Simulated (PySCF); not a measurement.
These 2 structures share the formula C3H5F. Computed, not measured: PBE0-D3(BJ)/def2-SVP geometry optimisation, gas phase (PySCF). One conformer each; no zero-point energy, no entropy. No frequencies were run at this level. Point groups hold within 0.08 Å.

**Question.** Rank from lowest to highest electronic energy at this level (kcal/mol).
A. 2-fluoropropene, `C=C(C)F`
B. `[CH2:1]=[CH:2][CH2:3][F:4]` with C1–C2–C3–F4 0° (allyl fluoride)

**Answer.** A (0.0), B (8.3).

```tsv
SMILES	E (Eh)	E rel (kcal/mol)	dipole (D)	point group	A, B, C (MHz)
C=C(C)F	-216.74898	0.0	1.49	Cs	10204, 9108, 4962
C=CCF	-216.73581	8.3	1.64	Cs	17446, 6031, 4612
```

**Question.** How do the relative energies change in single points at HF/pcSseg-2 (no added dispersion term) on the same geometries?

**Answer.** 
```csv
SMILES,PBE0-D3(BJ)/def2-SVP (kcal/mol),HF/pcSseg-2 (kcal/mol),shift
C=C(C)F,0.0,0.0,0.0
C=CCF,8.3,5.5,-2.8
```

Each column counts from its own lowest isomer. The order is unchanged; the largest shift is 2.8 kcal/mol.

Wall times with 9 atoms in the input: HF/pcSseg-2 NMR shielding (2 runs), 5.9 to 6.2 s each; PBE0-D3(BJ)/def2-SVP geometry optimisation (2 runs), 13 to 15 s each. They ran on one thread of Arm Neoverse V1. The times give a sense of scale, and aren't a controlled comparison. The hosts were shared with other jobs, which can slow a run.
